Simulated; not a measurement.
The same path of CH6AlF (9 atoms, charge 0, multiplicity 1) was run twice with different band settings. Lost on the way: Al1–C2, H5–F6. Made: C2–H5.

These are results of an electronic-structure code, RKS B3LYP-D4/def2-SVP, not measurements.

Relaxed end points:

```xyz
9
Properties=species:S:1:pos:R:3
Al -0.469 -0.922 0.217
C -0.332 1.046 -0.017
H -1.118 -1.774 -0.959
H -0.415 -1.508 1.694
H 1.778 -0.174 -0.455
F 1.571 -1.077 -0.308
H 0.381 1.535 0.674
H -1.312 1.510 0.202
H -0.084 1.363 -1.047
```

```xyz
9
Properties=species:S:1:pos:R:3
Al -0.161 -1.537 0.197
C 0.081 1.272 -0.151
H -1.190 -1.688 -0.988
H -0.516 -1.436 1.729
H 0.895 0.543 -0.297
F 1.462 -1.739 -0.185
H 0.404 1.998 0.607
H -0.860 0.814 0.197
H -0.114 1.773 -1.109
```

Common settings: movable images 7; climbing image yes; spring 5.0 eV/Å²; optimiser quadratic models (default); start path through a guess of the saddle point; iteration limit 60; end points relaxed.

| run | force threshold |
| --- | --- |
| 1 | 0.03 eV/Å |
| 2 | 0.2 eV/Å |

What does each run give, and how far can it be trusted?

Run 1: converged after 7 iterations, highest image 0.092 eV above the first end. A vibrational analysis at the climbing image gives 2 clearly imaginary modes (527i, 112i cm⁻¹): a point of higher order, so a lower path passes nearby.
Run 2: converged after 5 iterations, highest image 0.092 eV above the first end. The threshold of 0.2 eV/Å is loose, so the images may lie well off the minimum-energy path. Another band between the same ends (7 images) ends at a top of the same energy, where a vibrational analysis finds 2 clearly imaginary modes.
The orbitals stay closed-shell, which can raise the energy where a bond breaks towards radicals; this wasn't checked here.

Wall time of the runs: B3LYP-D4/def2-SVP relaxation (2 runs, 9 atoms), 10 to 13 s each; B3LYP-D4/def2-SVP vibrational analysis, 47 s; B3LYP-D4/def2-SVP path search (2 runs, 9 atoms), 50 to 67 s each. They ran on 2 threads of Arm Neoverse V1. Launch command: `dft run input.yaml --threads 2 --pin off --max-ram 3072MiB --backend cpu --events-out ev --progress --plain --runs-dir out`. The times give a sense of scale, and aren't a controlled comparison. The hosts were shared, so the times are rough. The program was a development build.
